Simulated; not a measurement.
Input file:

```yaml
crystal:
  periodic: [false, false, false]
  atoms:
    - {symbol: C, position_ang: [0.000000, 0.000000, -1.552467]}
    - {symbol: O, position_ang: [0.000000, 0.000000, -0.404767]}
    - {symbol: S, position_ang: [0.000000, 0.000000, 1.957233]}
basis:
  gaussian: {orbitals: cc-pVDZ}
magnetization: {spin_polarized: false}
correlation: {method: bccd_t, electrons: outside_noble_gas}
```

```sh
$ dft run in.yaml --threads 1 --pin off --events-out ev --progress --plain --max-ram 2393MiB
```

Log:

```
456 factors; integrals over basis functions are off by at most 1.4e-3 eV
mean field evaluation 1: about -13880.3766 eV, gradient 2.2e1 eV
mean field evaluation 2: about -13880.3812 eV, gradient 2.2e1 eV
mean field evaluation 4: about -13882.2591 eV, gradient 4.4e0 eV
mean field evaluation 8: about -13882.3269 eV, gradient 1.9e-4 eV
mean field evaluation 16: about -13882.3203 eV, gradient 1.8e-1 eV
mean field evaluation 32: about -13882.1850 eV, gradient 5.4e0 eV
mean field evaluation 64: about -13880.0530 eV, gradient 2.2e1 eV
mean field evaluation 96: about -13880.8657 eV, gradient 3.9e-4 eV
mean field -13882.32691545 eV, -510.1661043637 hartree, gradient 1.7e-6 eV, S^2 0.000000; 5 other end points of the search recorded, 0 dependent functions left out; unrestricted orbitals would lower it
determinant -13882.32691545 eV, -510.1661043637 hartree, with singles and doubles -13893.86545888 eV, -510.5901380135 hartree
determinant -13880.86566108 eV, -510.1124042559 hartree, with singles and doubles -13892.63854763 eV, -510.5450498569 hartree
unrestricted determinant -13883.40233332 eV, -510.2056252415 hartree, S^2 0.9755
7 core orbitals not correlated: weight in the atoms' cores, before any rotation towards them, 1.000 or more for the frozen orbitals, at most 0.000 for the correlated occupied ones
reference -13882.32691545 eV, -510.1661043637 hartree; 8, 8 occupied and 31, 31 virtual orbitals, 456 factors
second order -10.62814133 eV of doubles, -0.00000000 eV of singles
cycle   1  -11.48767083 eV  change    5.1e-2 eV  update   2.1e-2
cycle   2  -11.49195967 eV  change   -4.3e-3 eV  update   9.4e-3
cycle   3  -11.49874402 eV  change   -6.8e-3 eV  update   3.2e-3
cycle   4  -11.49514003 eV  change    3.6e-3 eV  update   2.0e-3
cycle   5  -11.49983183 eV  change   -4.7e-3 eV  update   1.3e-3
cycle   6  -11.50152322 eV  change   -1.7e-3 eV  update   5.6e-4
cycle   7  -11.50186548 eV  change   -3.4e-4 eV  update   1.2e-4
cycle   8  -11.50192894 eV  change   -6.3e-5 eV  update   4.2e-5
cycle   9  -11.50192938 eV  change   -4.4e-7 eV  update   1.7e-5
perturbative correction -0.45346058 eV, -0.0166643688 hartree
Total energy: -13894.28230540 eV, -510.6054568407 hartree
```

Ran on 1 thread of Arm Neoverse V1, shared host: 1.6 s wall, 0.16 GiB peak host memory.
